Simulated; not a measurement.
Bonds to the group Y in cubic cage (HSiO1.5)7(YSiO1.5). All species are isolated molecules in the gas phase. Each species was relaxed from one start; no search for lower structures was made at this level. Quantity: electronic energy of homolysis of the Si–C bond to Y (relaxed doublet parts, no counterpoise, zero-point or spin–orbit term). Level 1: PBE-D3(BJ)/def2-SVP. Level 2: PBE0-D3(BJ)/def2-SVP // PBE-D3(BJ)/def2-SVP. In def2-SVP the basis set superposition error makes bonds too strong.

```tsv
case	level 1 (kcal/mol)	level 2 (kcal/mol)
allyl: cubic cage (HSiO1.5)7(allylSiO1.5)	83.1	85.0
trifluoromethyl: cubic cage (HSiO1.5)7(trifluoromethylSiO1.5)	91.5	withheld
cyclopentyl: cubic cage (HSiO1.5)7(cyclopentylSiO1.5)	92.9	94.7
isopropyl: cubic cage (HSiO1.5)7(isopropylSiO1.5)	93.7	95.5
ethyl: cubic cage (HSiO1.5)7(ethylSiO1.5)	98.0	99.3
n-butyl: cubic cage (HSiO1.5)7(n-butylSiO1.5)	98.5	99.8
but-3-enyl: cubic cage (HSiO1.5)7(but-3-enylSiO1.5)	98.9	100.4
vinyl: cubic cage (HSiO1.5)7(vinylSiO1.5)	108.2	110.0
```

Q: Fit level 2 = a + b·x to the 7 complete rows by least squares, with x = level 1 in kcal/mol. Give a, b and the rms residual, and predict the withheld value.

A: Means of the 7 rows: x̄ = 96.186, ȳ = 97.814 kcal/mol. Σ(x − x̄)² = 348.57 and Σ(x − x̄)(y − ȳ) = 344.38, so b = 0.988 and a = ȳ − b·x̄ = 2.78 kcal/mol. The rms residual is 0.22 kcal/mol. At x = 91.5 the line gives 93.2 kcal/mol. The run for trifluoromethyl: cubic cage (HSiO1.5)7(trifluoromethylSiO1.5) gave 92.8 kcal/mol, so the line is off by 0.4 kcal/mol, within twice the rms residual.

Codes: unnamed code.
